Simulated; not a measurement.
Born–Oppenheimer molecular dynamics of CH5B (7 atoms, charge 0, multiplicity 1). It goes on from the last frame of an earlier run, with new velocities.

These are results of RKS LDA/def2-mTZVP, not measurements.

```yaml
ensemble: NVT, Langevin thermostat
time_step: 1 fs
steps_asked: 150
set_temperature: 700 K
friction: 0.05 /fs
seed: 14576
```

Frames 2 fs apart, positions in Å, forces in eV/Å.

Velocities at 90 fs (Å/ps):

```
B 7.74 -3.98 13.41
C -3.12 -2.80 -5.94
H -25.76 -33.47 -14.91
H -29.10 25.15 -2.06
H -38.07 -12.13 -9.16
H -44.45 7.89 38.77
H 6.40 -3.54 -24.22
```

```xyz
7
Properties=species:S:1:pos:R:3:forces:R:3 time_fs=90 energy_less_start_eV=-0.065 T=735
B -0.348 -0.397 0.042 0.27 1.80 -0.55
C -0.006 -0.160 1.501 -1.73 -0.44 -0.05
H -0.862 -0.914 1.775 0.72 0.51 0.12
H 0.906 -0.569 1.902 0.54 -0.29 0.40
H -0.331 0.796 1.976 0.29 -0.45 -0.28
H 0.163 -1.186 -0.695 -0.01 -0.53 0.16
H -1.095 0.431 -0.481 -0.09 -0.61 0.20
7
Properties=species:S:1:pos:R:3:forces:R:3 time_fs=92 energy_less_start_eV=0.082 T=592
B -0.333 -0.400 0.070 -1.05 2.17 -1.74
C -0.015 -0.164 1.489 -2.67 -0.12 1.13
H -0.890 -0.959 1.778 1.31 0.99 -0.22
H 0.888 -0.523 1.913 1.07 -0.58 0.69
H -0.394 0.782 1.947 0.43 -0.43 -0.19
H 0.081 -1.228 -0.622 0.53 -1.18 -0.39
H -1.089 0.419 -0.547 0.38 -0.85 0.73
7
Properties=species:S:1:pos:R:3:forces:R:3 time_fs=94 energy_less_start_eV=0.120 T=605
B -0.324 -0.391 0.091 -1.33 0.36 -4.17
C -0.031 -0.160 1.476 -0.70 -0.64 3.50
H -0.862 -0.977 1.829 1.28 1.13 -0.48
H 0.916 -0.496 1.968 -0.52 0.06 -0.28
H -0.422 0.779 1.913 0.34 -0.11 0.02
H 0.028 -1.337 -0.587 0.20 -0.01 0.39
H -1.099 0.384 -0.604 0.72 -0.80 1.04
7
Properties=species:S:1:pos:R:3:forces:R:3 time_fs=96 energy_less_start_eV=0.151 T=481
B -0.317 -0.387 0.095 -1.19 -1.00 -4.81
C -0.051 -0.158 1.475 1.59 -1.11 3.85
H -0.788 -0.969 1.847 0.53 0.52 -0.17
H 0.944 -0.434 2.011 -1.37 0.16 -0.95
H -0.417 0.754 1.884 -0.31 1.13 0.56
H -0.004 -1.428 -0.547 0.08 0.79 0.69
H -1.096 0.338 -0.606 0.68 -0.49 0.84
7
Properties=species:S:1:pos:R:3:forces:R:3 time_fs=98 energy_less_start_eV=0.117 T=471
B -0.314 -0.391 0.088 -0.41 -1.64 -3.24
C -0.064 -0.159 1.487 3.12 0.03 2.47
H -0.721 -0.963 1.817 -0.55 -0.67 0.65
H 0.968 -0.351 2.011 -1.57 -0.13 -1.03
H -0.409 0.759 1.869 -0.72 1.45 0.74
H -0.008 -1.464 -0.470 0.17 0.65 0.36
H -1.079 0.257 -0.577 -0.03 0.30 0.05
7
Properties=species:S:1:pos:R:3:forces:R:3 time_fs=100 energy_less_start_eV=0.096 T=451
B -0.314 -0.398 0.078 0.77 -2.01 -0.83
C -0.060 -0.159 1.504 1.99 2.67 1.41
H -0.680 -0.978 1.807 -0.92 -1.04 1.02
H 0.961 -0.293 1.978 -0.83 -0.40 -0.55
H -0.422 0.832 1.879 -0.14 -0.66 0.04
H -0.006 -1.462 -0.411 0.39 0.05 -0.04
H -1.050 0.175 -0.559 -1.26 1.38 -1.04
7
Properties=species:S:1:pos:R:3:forces:R:3 time_fs=102 energy_less_start_eV=0.093 T=344
B -0.310 -0.406 0.070 0.16 -0.53 0.53
C -0.054 -0.148 1.524 -0.68 2.08 0.26
H -0.682 -1.022 1.840 0.02 0.29 0.54
H 0.938 -0.256 1.921 0.83 -0.68 0.29
H -0.406 0.867 1.910 -0.11 -1.23 -0.18
H 0.003 -1.419 -0.379 0.91 -1.24 -0.58
H -1.079 0.111 -0.590 -1.13 1.32 -0.86
7
Properties=species:S:1:pos:R:3:forces:R:3 time_fs=104 energy_less_start_eV=-0.015 T=321
B -0.310 -0.412 0.073 -1.06 0.40 0.02
C -0.057 -0.136 1.542 -1.41 0.56 -0.30
H -0.671 -1.045 1.895 0.46 0.91 0.18
H 0.936 -0.247 1.892 1.40 -0.69 0.50
H -0.403 0.838 1.949 -0.37 -0.49 -0.02
H 0.045 -1.413 -0.379 0.88 -1.10 -0.55
H -1.140 0.120 -0.626 0.10 0.41 0.17
7
Properties=species:S:1:pos:R:3:forces:R:3 time_fs=106 energy_less_start_eV=-0.074 T=511
B -0.308 -0.411 0.083 -1.53 0.52 -0.50
C -0.061 -0.121 1.562 0.39 -0.91 -0.07
H -0.661 -1.033 1.955 0.59 1.01 -0.03
H 0.983 -0.240 1.922 -0.23 -0.46 -0.13
H -0.395 0.810 1.991 -0.69 0.48 0.24
H 0.109 -1.413 -0.389 0.52 -0.36 -0.27
H -1.201 0.159 -0.625 0.95 -0.28 0.76
7
Properties=species:S:1:pos:R:3:forces:R:3 time_fs=108 energy_less_start_eV=-0.092 T=510
B -0.307 -0.406 0.099 -1.11 0.34 -0.78
C -0.053 -0.105 1.581 1.20 -0.66 0.40
H -0.630 -1.003 1.992 0.38 0.59 0.03
H 1.029 -0.245 1.955 -1.26 -0.14 -0.50
H -0.423 0.813 2.051 -0.31 0.06 -0.13
H 0.188 -1.400 -0.422 0.00 0.42 0.17
H -1.214 0.206 -0.589 1.10 -0.62 0.82
7
Properties=species:S:1:pos:R:3:forces:R:3 time_fs=110 energy_less_start_eV=-0.144 T=854
B -0.313 -0.400 0.124 0.13 -0.19 -0.80
C -0.030 -0.087 1.602 -0.30 0.41 0.42
H -0.595 -0.948 2.043 0.05 -0.03 0.16
H 1.003 -0.236 1.960 -0.04 -0.13 -0.10
H -0.452 0.832 2.112 0.27 -0.67 -0.74
H 0.254 -1.379 -0.473 -0.52 1.01 0.72
H -1.165 0.231 -0.518 0.40 -0.40 0.34
7
Properties=species:S:1:pos:R:3:forces:R:3 time_fs=112 energy_less_start_eV=-0.084 T=620
B -0.322 -0.394 0.143 1.50 -0.59 0.20
C -0.016 -0.078 1.623 -1.51 0.75 -0.06
H -0.566 -0.897 2.115 -0.29 -0.48 0.26
H 0.978 -0.249 1.962 1.33 -0.16 0.32
H -0.444 0.848 2.133 0.46 -0.72 -0.85
H 0.274 -1.312 -0.501 -0.56 0.76 0.78
H -1.102 0.254 -0.420 -0.92 0.43 -0.64
```

Of the whole run (150 fs, mean temperature of the second half 591 K): The mean temperature of the second half is 16 % below the set value. A run of 0.15 ps of so small a system gives no equilibrium averages.

Time of the run: 96 s on 1 thread of Arm Neoverse V1, on a shared host, peak memory 0.09 GiB.
